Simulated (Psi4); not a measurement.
Interaction energy of CH4 ··· C2H6 (SMILES C and CC). Monomers: optimised at B3LYP-D3(BJ) (def2-TZVP), held rigid. Orientation: a random orientation, not optimised. R is the distance of the centres of mass, along which the second monomer moves.

Geometry at R = 4.50 Å (first 5 atoms: monomer A):
```
13

C      0.0000     0.0000     0.0000
H     -0.6017     0.8909    -0.1750
H     -0.4722    -0.8568    -0.4787
H      0.0787    -0.1803     1.0712
H      0.9952     0.1463    -0.4176
C     -2.1533    -3.3532     1.0628
C     -3.1597    -3.8302     0.0193
H     -1.3714    -4.0968     1.2293
H     -2.6370    -3.1631     2.0229
H     -1.6662    -2.4273     0.7503
H     -2.6760    -4.0203    -0.9409
H     -3.6468    -4.7561     0.3318
H     -3.9415    -3.0866    -0.1473
```

Computed with: PBE/def2-TZVP, counterpoise-corrected (Psi4); PBE-D3(BJ)/def2-TZVP, counterpoise-corrected (Psi4); PBE0-D3(BJ)/def2-TZVP, counterpoise-corrected (Psi4); SAPT0/jun-cc-pVDZ, frozen core (Psi4).

Interaction energies in kJ/mol; the last columns give the difference from SAPT0:

```
R / Å  PBE/def2-TZVP  PBE-D3(BJ)/def2-TZVP  PBE0-D3(BJ)/def2-TZVP  SAPT0/jun-cc-pVDZ  PBE/def2-TZVP − SAPT0/jun-cc-pVDZ  PBE-D3(BJ)/def2-TZVP − SAPT0/jun-cc-pVDZ  PBE0-D3(BJ)/def2-TZVP − SAPT0/jun-cc-pVDZ
-----  -------------  --------------------  ---------------------  -----------------  ---------------------------------  ----------------------------------------  -----------------------------------------
3.90            9.62                  5.96                   6.61              10.11                              -0.48                                     -4.15                                      -3.50
4.07            4.67                  1.50                   2.06               4.99                              -0.32                                     -3.49                                      -2.93
4.28            1.49                 -1.13                  -0.65               1.66                              -0.16                                     -2.79                                      -2.31
4.50            0.02                 -2.11                  -1.70               0.09                              -0.07                                     -2.20                                      -1.79
4.69           -0.49                 -2.25                  -1.90              -0.45                              -0.03                                     -1.80                                      -1.45
4.91           -0.66                 -2.06                  -1.78              -0.65                              -0.02                                     -1.42                                      -1.13
5.18           -0.61                 -1.66                  -1.45              -0.62                               0.00                                     -1.04                                      -0.83
5.51           -0.44                 -1.17                  -1.03              -0.48                               0.04                                     -0.69                                      -0.55
6.00           -0.21                 -0.63                  -0.57              -0.29                               0.08                                     -0.34                                      -0.28
6.68           -0.06                 -0.26                  -0.25              -0.14                               0.09                                     -0.12                                      -0.10
7.73            0.00                 -0.08                  -0.08              -0.05                               0.05                                     -0.03                                      -0.03
9.02            0.00                 -0.03                  -0.03              -0.02                               0.02                                     -0.01                                      -0.01
```

PBE/def2-TZVP is furthest from SAPT0/jun-cc-pVDZ at 3.90 (-0.48 kJ/mol, below); its mean absolute difference over the points is 0.11 kJ/mol.

PBE-D3(BJ)/def2-TZVP is furthest from SAPT0/jun-cc-pVDZ at 3.90 (-4.15 kJ/mol, below); its mean absolute difference over the points is 1.51 kJ/mol.

PBE0-D3(BJ)/def2-TZVP is furthest from SAPT0/jun-cc-pVDZ at 3.90 (-3.50 kJ/mol, below); its mean absolute difference over the points is 1.24 kJ/mol.
